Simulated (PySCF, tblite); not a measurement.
Complex of bromide and 4 × hydrogen fluoride

A gas-phase complex of bromide and 4 × hydrogen fluoride; charge -1, singlet. The structure comes from a short search (6 tight-binding starts) and was relaxed by PBE0-D3(BJ)/def2-SVPD; another way of binding may lie lower. Frequencies by PBE0-D3(BJ)/def2-SVPD show no clear imaginary mode.

```json
{"part": "1", "name": "bromide", "SMILES": "[Br-]", "atoms": "1", "charge": "-1", "multiplicity": "1"}
{"part": "2", "name": "hydrogen fluoride", "SMILES": "F", "atoms": "2–3", "charge": "0", "multiplicity": "1"}
{"part": "3", "name": "hydrogen fluoride", "SMILES": "F", "atoms": "4–5", "charge": "0", "multiplicity": "1"}
{"part": "4", "name": "hydrogen fluoride", "SMILES": "F", "atoms": "6–7", "charge": "0", "multiplicity": "1"}
{"part": "5", "name": "hydrogen fluoride", "SMILES": "F", "atoms": "8–9", "charge": "0", "multiplicity": "1"}
```

Coordinates in Å:
```
Br1     0.147   -1.345   -0.242
F2     -2.391    0.055   -1.397
H3     -1.613   -0.352   -1.035
F4     -0.198   -0.796    2.809
H5     -0.092   -0.940    1.877
F6      2.252    0.629   -1.009
H7      1.567   -0.021   -0.753
F8      4.627    0.005   -1.644
H9      3.734    0.194   -1.398
```

```tsv
contact	kind (by geometry)	distance (Å)	angle (°)
H9···F6	hydrogen bond	1.593	176
H7···Br1	hydrogen bond	2.008	179
H3···Br1	hydrogen bond	2.171	178
H5···Br1	hydrogen bond	2.171	178
```

Deforming the relaxed parts to their shape here costs 3.1 kcal/mol, which the interaction energies leave out.

Interaction energies are complex less parts, with the parts frozen as they stand in it; counterpoise-corrected, in kcal/mol (PySCF).

Give the interaction energy at each level run.


| level | interaction | superposition error removed |
| --- | --- | --- |
| wB97M-D3(BJ)/def2-SVPD | -67.78 | -1.87 |
| PBE0-D3(BJ)/def2-SVPD | -72.35 | -2.09 |

What holds them together? Decompose the wB97M-D3(BJ)/def2-SVPD energy: frozen parts, their antisymmetrised product, then relaxation.

electrostatic -84.4, Pauli repulsion +60.5, orbital relaxation -43.3, dispersion correction -2.5 kcal/mol, which sum to the value before the counterpoise correction; the Pauli term holds the exchange-correlation of the frozen density too. Of the attraction, 65 % is electrostatic, 33 % is orbital relaxation, 2 % is dispersion correction.

The parts were also relaxed and run alone, at the levels used for the complex: vibrations by PBE0-D3(BJ)/def2-SVPD; shieldings by PBE0/aug-pcSseg-2; core levels by delta-SCF with SCAN, aug-pcX-2 on the ionised atom and aug-pcseg-1 elsewhere, spin-free X2C.

What does binding change?


| property | alone | in the complex | change |
| --- | --- | --- | --- |
| F8–H9 bond (Å) | 0.920 | 0.945 | +0.025 |
| stretch carried by H9 (cm⁻¹, harmonic) | 4151 | 3633 | -518 |
| its infrared intensity (km/mol) | 127 | 872 |  |
| shielding of H9 (ppm) | 29.21 | 23.37 | -5.85 |
| shielding of F6 (ppm) | 411.2 | 329.7 | -81.5 |
| shielding of H7 (ppm) | 29.21 | 20.01 | -9.20 |
| shielding of Br1 (ppm) | 3127.3 | 2872.3 | -254.9 |
| F2 1s core level (eV) | 694.15 | 688.54 | -5.61 |
| F6 1s core level (eV) | 694.15 | 689.04 | -5.11 |
| F8 1s core level (eV) | 694.15 | 689.28 | -4.87 |

What are the binding energy from relaxed parts (wB97M-D3(BJ)/def2-SVPD), and ΔH and ΔG of association at 298.15 K and 1 atm?

-64.69 kcal/mol, -58.96 with zero-point energy; ΔH -61.7 and ΔG -31.6 kcal/mol, from harmonic vibrations by PBE0-D3(BJ)/def2-SVPD with low modes damped.

Shieldings and excitations lack spin-orbit coupling, which matters at and next to atoms heavier than Zn.

Time and hardware: 6 timed runs behind this (inputs of 9 atoms), on one thread of Arm Neoverse V2. Among them: PBE0/aug-pcSseg-2 NMR shielding in PySCF, 48 s. The hosts were shared with other jobs.
